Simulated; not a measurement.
Molecule: C$_{2}$H$_{2}$, charge 0, multiplicity 3. 
Structure (B3LYP-D3(BJ)/def2-TZVP minimum search):
```
C
C 1 1.3238
H 1 1.0925 2 128.66
H 2 1.0925 1 128.66 3 0.00
```
Charge 0, spin multiplicity 3.

Basis-set convergence of Hartree-Fock and CCSD(T) correlation energies (hartree) with the program. Correlated levels leave the core frozen; radicals and triplets are spin-unrestricted; no spin-orbit term is included. Non-relativistic.

```json
[
 {"basis": "def2-SVP", "functions": "38", "E(HF)": "-76.66327", "E(corr, CCSD(T))": "-0.24744"},
 {"basis": "def2-TZVPP", "functions": "90", "E(HF)": "-76.75221", "E(corr, CCSD(T))": "-0.29589"},
 {"basis": "def2-QZVPP", "functions": "174", "E(HF)": "-76.75561", "E(corr, CCSD(T))": "-0.31127"}
]
```

Question: Extrapolate the correlation energy of the two largest sets (X = 3 and 4) as X^-3.

Answer: E(corr) = (64·(-0.31127) - 27·(-0.29589))/37 = -0.3225 Eh, an estimate of the basis-set limit. The largest set recovers 96.5 % of it.
